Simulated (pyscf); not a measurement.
## Multi-bond step: HO–SiH₃ (SMILES O[SiH3]) + HO–Ga(Cl)–Cl (SMILES [OH][Ga]([Cl])[Cl]) -> HO–SiH₂–O–Ga(Cl)–Cl (SMILES O[SiH2][O][Ga]([Cl])[Cl]) + H₂ (SMILES [H][H])

Gas phase, singlet surface, charge 0. Bonds broken: O1–H5, Ga2–O6, Si7–H9. Bonds formed: O1–Ga2, H5–H9, O6–Si7. Structures and frequencies: ωB97X-D3(BJ)/def2-SVP in PySCF.

Transition state (Å):

```xyz
11

O     -0.4458    -0.6724     0.9391
Ga    -1.4207    -1.3623    -0.5228
Cl    -0.4477    -2.9184    -1.6042
Cl    -3.5394    -1.4060    -0.2428
H      0.0199    -0.1446     1.9125
O     -0.8927     0.4107    -1.1286
Si    -0.1240     0.9583     0.4736
H     -1.3786     0.9963    -1.7191
H      0.4069     0.8347     2.1429
H      1.2078     1.3473    -0.0338
H     -1.0740     2.0522     0.7792
```

One imaginary mode, 1566i cm⁻¹; descent along it reached the two sides named, in the forms told below.

```csv
bond,change,reactant side (Å),saddle,product side
O1–H5,breaks,0.965,1.201,2.6
Ga2–O6,breaks,1.842,1.947,2.089
Si7–H9,breaks,1.509,1.756,3.1
O1–Ga2,forms,1.960,1.888,1.844
H5–H9,forms,2.419,1.078,0.761
O6–Si7,forms,2.209,1.859,1.755
```

Electronic energies relative to the separated reactants (kJ/mol):

```csv
level,barrier,reaction energy,reverse barrier
ωB97X-D3(BJ)/def2-TZVP,14.9,-136.9,151.8
PBE/def2-TZVP,28.7,-100.8,129.4
r²SCAN/def2-TZVP,13.2,-125.3,138.5
B3LYP-D3(BJ)/def2-TZVP,34.1,-117.1,151.2
PBE0-D3(BJ)/def2-TZVP,17.2,-115.8,133.0
M06-2X/def2-TZVP,13.0,-141.3,154.3
ωB97M-D3(BJ)/def2-TZVP,29.7,-119.2,148.9
HF/def2-TZVP,103.8,-105.3,209.1
```

With ωB97M-D3(BJ)/def2-TZVP energies and thermal terms (ideal gas, 1 atm, RRHO with modes under 100 cm⁻¹ raised to 100, one conformer, R ln 2 for chiral ones without a mode under 150 cm⁻¹), in kJ/mol:

```csv
T (K),ΔH‡,ΔG‡,ΔH,ΔG
298,22.9,80.2,-129.3,-109.0
600,24.0,138.0,-124.3,-90.4
900,26.7,194.5,-120.6,-74.3
1200,30.1,249.9,-117.9,-59.3
```

On the reactant side the descent ends in an adduct with a Ga–O contact, 96.8 kJ/mol under the separated species and 111.7 kJ/mol under the saddle at ωB97X-D3(BJ)/def2-TZVP. On the product side the descent ends in H₂ beside HO–SiH₂–O–Ga(Cl)–Cl, whose OH oxygen is still bound to Ga, 5.0 kJ/mol under the separated species and 156.8 kJ/mol under the saddle at ωB97X-D3(BJ)/def2-TZVP. What is counted as formed (Ga–O) is already present as a longer contact in the reactant adduct; forming that adduct is a step of its own. What is counted as broken (Ga–O) persists as a longer contact within HO–SiH₂–O–Ga(Cl)–Cl, and stays there once H₂ has left. At the saddle there is also a short H–Si contact that neither side keeps. HO–SiH₂–O–Ga(Cl)–Cl is closed into a four-membered ring by a dative Ga–O contact, which brings Ga and Si close across the ring without a bond of their own. One saddle was located; it need not be the lowest between these sides. Elements up to Kr have no core potential and no relativistic terms here.
